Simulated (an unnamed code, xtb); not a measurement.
Relaxing a trial structure of C2H3Cl2

The starting geometry of this gas-phase doublet has its atoms placed at random.

```yaml
atoms:
  - { symbol: C, position_ang: [-0.7640, 1.7799, 0.7781] }
  - { symbol: C, position_ang: [1.1291, -0.1368, 1.1534] }
  - { symbol: Cl, position_ang: [0.4035, -0.1921, -0.4898] }
  - { symbol: Cl, position_ang: [1.2218, 1.4055, 0.6168] }
  - { symbol: H, position_ang: [0.3415, -1.6760, -0.0014] }
  - { symbol: H, position_ang: [-0.8287, 0.5398, -0.5491] }
  - { symbol: H, position_ang: [-0.1284, -0.9917, 0.8161] }
```

Question: Guess where an optimisation with r2SCAN-D4/def2-SVP ends from this start.

Answer: It loosens into CH2Cl + CHCl, which stay close as a complex. Distances that change by over a tenth: C1–Cl4 (2.03 → 1.68 Å). Contacts that open: C2–Cl4 (1.64 → 2.56 Å), Cl3–Cl4 (2.11 → 3.31 Å), Cl3–H5 (1.56 → 3.39 Å), Cl3–H6 (1.43 → 3.66 Å), Cl3–H7 (1.62 → 2.30 Å). Contacts that close: C1–H5 (3.71 → 1.09 Å), C1–H6 (1.82 → 1.09 Å), C2–H7 (1.56 → 1.11 Å).

The energy falls by 15.99 eV over 63 steps:

```tsv
step	E − E(last) (eV)
1	15.986
8	5.025
15	4.590
22	4.523
29	0.370
35	0.038
42	0.017
49	0.015
56	0.003
63	0.000
```

Final geometry (Å):

```tsv
atom	x (Å)	y (Å)	z (Å)
C	-1.1591	0.7296	0.7116
C	2.0583	-0.2711	0.0265
Cl	1.0602	-0.6850	-1.3123
Cl	0.3061	0.8235	1.5302
H	-1.6541	-0.2409	0.6652
H	-1.4475	1.5818	0.0956
H	2.2108	-1.2092	0.6073
```

From the same start GFN2-xTB ends elsewhere, in pieces: C2HCl2 + H2.

From so rough a start the end depends on the optimiser's path, so another program may land elsewhere. The end wasn't checked by frequencies. Open shells are spin-unrestricted. Run with the unnamed code, 4.1 min on 2 threads of Intel(R) Xeon(R) Platinum 8375C CPU @ 2.90GHz (Ice Lake), on a shared host.
